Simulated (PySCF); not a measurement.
Highest orbital energy against ionisation energy along group 16

Calculated with PySCF 2.14, no spin-orbit coupling. Each cell gives −ε(HOMO) / ΔSCF in eV; NIST values include spin-orbit coupling, (s) semi-empirical, (t) theoretical.

| species | UHF | LDA | PBE | PBE0 | r2SCAN | NIST (lowest levels) |
| --- | --- | --- | --- | --- | --- | --- |
| O (aug-cc-pVTZ with one added diffuse shell each of s, p, d, f type, non-relativistic) | 14.198 / 12.032 | 7.452 / 14.003 | 7.598 / 14.063 | 9.484 / 13.852 | 7.923 / 13.717 | 13.618 |
| S (aug-cc-pV(T+d)Z with one added diffuse shell each of s, p, d, f type, non-relativistic) | 10.330 / 9.242 | 6.176 / 10.567 | 6.163 / 10.433 | 7.425 / 10.408 | 6.423 / 10.380 | 10.360 |
| Se (aug-cc-pVTZ-PP with one added diffuse shell each of s, d, f type with ECP10MDF, ECP) | 9.452 / 8.544 | 5.783 / 9.845 | 5.687 / 9.603 | 6.842 / 9.598 | 5.972 / 9.649 | 9.752 |
| Te (aug-cc-pVTZ-PP with one added diffuse shell each of d, f type with ECP28MDF, ECP) | 8.487 / 7.734 | 5.383 / 8.989 | 5.255 / 8.721 | 6.274 / 8.722 | 5.490 / 8.736 | 9.010 |
| Po (aug-cc-pVTZ-PP with one added diffuse shell each of d, f type with ECP60MDF, ECP) | 7.954 / 7.266 | 5.141 / 8.602 | 4.976 / 8.303 | 5.927 / 8.284 | 5.172 / 8.249 | 8.418 |

How far is −ε(HOMO) from ΔSCF on average for each method, and why?

UHF 1.12 eV; LDA -4.41 eV; PBE -4.29 eV; PBE0 -2.98 eV; r2SCAN -3.95 eV. Hartree-Fock orbital energies lack relaxation and so exceed the ΔSCF value; semilocal functionals have convex E(N) from self-interaction, so their HOMO lies far too high; exact exchange moves hybrids part of the way back.
